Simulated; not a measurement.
The input, for the program:

```yaml
crystal:
  periodic: [false, false, false]
  atoms:
    - {symbol: Se, position_ang: [0.000000, 0.000000, 0.000000]}
    - {symbol: Be, position_ang: [0.000000, 0.000000, 1.867800]}
basis:
  gaussian: {orbitals: 6-31G, fitting: {mean_field: def2-universal-jkfit}}
total_charge: 1
magnetization: {spin_polarized: false, initial_magnetization: 1}
correlation: {active_space: {window: {electrons: 2, orbitals: 200}}}
```

```sh
$ dft run in.yaml --threads 1 --pin off --events-out ev --progress --plain --max-ram 2393MiB
```

(1) One thing in this input was set wrong on purpose, beside settings that are merely unusual. What is the gravest fault, and what does the program do?

Results:

(1) Impossible active window. How the run ends: stopped by an error.
```
317 factors; integrals over basis functions are off by at most 4.7e-3 eV
mean field evaluation 1: about -65681.2638 eV, gradient 1.9e1 eV
mean field evaluation 2: about -65682.3023 eV, gradient 1.2e1 eV
mean field evaluation 4: about -65682.7104 eV, gradient 8.1e-1 eV
mean field evaluation 8: about -65682.6066 eV, gradient 3.8e0 eV
mean field -65682.72212241 eV, -2413.7955166504 hartree, gradient 9.4e-7 eV, S^2 0.750000; 2 other end points of the search recorded, 0 dependent functions left out
reference -65682.72212241 eV, -2413.7955166504 hartree; 19, 18 occupied and 19, 20 virtual orbitals, 317 factors
Error: 2 electrons in 200 orbitals form no window around the highest filled level of the reference
```

Timing: a run of the calculation behind this (2 atoms in its input) lasted 1.6 s of wall time on one thread of Intel Xeon at 2.5 GHz. The host was shared, so the time is rough. The program was a development build.
